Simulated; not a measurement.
Input file:

```yaml
crystal:
  periodic: [false, false, false]
  atoms:
    - {symbol: Ti, position_ang: [0.000000, 0.000000, 1.774827]}
    - {symbol: C, position_ang: [0.000000, 0.000000, -0.323827]}
    - {symbol: O, position_ang: [0.000000, 0.000000, -1.451000]}
basis:
  gaussian: {orbitals: def2-SVP}
total_charge: 1
magnetization: {spin_polarized: false, initial_magnetization: 5}
correlation: {method: fic_mrcisd_q, electrons: outside_noble_gas, active_space: {window: {electrons: 13, orbitals: 11}}}
```

```sh
$ dft run in.yaml --threads 1 --pin off --events-out ev --progress --plain --max-ram 2393MiB
```

Problem. Roughly how long does this take on 1 thread of Arm Neoverse V2, shared host, and how much host memory?

Solution. 1.9 min wall and 0.95 GiB.

```
624 factors; integrals over basis functions are off by at most 9.7e-4 eV
mean field evaluation 1: about -26123.8607 eV, gradient 4.9e1 eV
mean field evaluation 2: about -26124.0129 eV, gradient 4.9e1 eV
mean field evaluation 4: about -26132.4796 eV, gradient 1.5e1 eV
mean field evaluation 8: about -26135.2229 eV, gradient 1.6e0 eV
mean field evaluation 16: about -26135.4663 eV, gradient 3.9e-1 eV
mean field evaluation 32: about -26135.6965 eV, gradient 2.7e-4 eV
mean field evaluation 64: about -26135.6861 eV, gradient 2.8e-1 eV
mean field evaluation 96: about -26136.0488 eV, gradient 8.6e-2 eV
mean field evaluation 128: about -26135.4360 eV, gradient 2.8e-6 eV
mean field evaluation 160: about -26135.7766 eV, gradient 1.4e-6 eV
...
mean field -26136.13963729 eV, -960.4854159588 hartree, gradient 1.7e-6 eV, S^2 8.750000; 34 other end points of the search recorded, 0 dependent functions left out
reference -26136.13963729 eV, -960.4854159588 hartree; 20, 15 occupied and 39, 44 virtual orbitals, 624 factors
state -26138.39727867 eV, -960.5683827491 hartree
...
state -26138.39727867 eV, -960.5683827491 hartree; corrected -26144.59202219 eV, -960.7960353743 hartree
state -26138.36800739 eV, -960.5673070493 hartree
...
contracted CI cycle   5: correlation -5.66571519 eV, -0.2082111928 hartree, residual 3.32e-1 eV
contracted CI cycle   6: correlation -5.66770187 eV, -0.2082842019 hartree, residual 1.55e-1 eV
contracted CI cycle   7: correlation -5.66818571 eV, -0.2083019827 hartree, residual 8.44e-2 eV
contracted CI cycle   8: correlation -5.66834252 eV, -0.2083077455 hartree, residual 4.86e-2 eV
contracted CI cycle   9: correlation -5.66838953 eV, -0.2083094731 hartree, residual 2.80e-2 eV
contracted CI cycle  10: correlation -5.66840690 eV, -0.2083101114 hartree, residual 1.78e-2 eV
contracted CI cycle  11: correlation -5.66841325 eV, -0.2083103448 hartree, residual 9.53e-3 eV
contracted CI cycle  12: correlation -5.66841501 eV, -0.2083104094 hartree, residual 4.92e-3 eV
contracted CI cycle  13: correlation -5.66841556 eV, -0.2083104298 hartree, residual 2.97e-3 eV
contracted CI cycle  14: correlation -5.66841574 eV, -0.2083104364 hartree, residual 1.57e-3 eV
state -26138.36800739 eV, -960.5673070493 hartree; corrected -26144.49903814 eV, -960.7926182739 hartree
state -26138.39727867 eV, -960.5683827491 hartree; corrected -26144.59202219 eV, -960.7960353743 hartree
the orbitals are reached from a further start. From the first start the search ends at -26138.36796115 eV, -960.5673053500 hartree
Total energy: -26144.59202219 eV, -960.7960353743 hartree
```

Natural occupations: 1.9962 1.9827 1.9756 1.9317 1.0165 1.0081 1.0014 1.0000 1.0000 0.0701 0.0176.
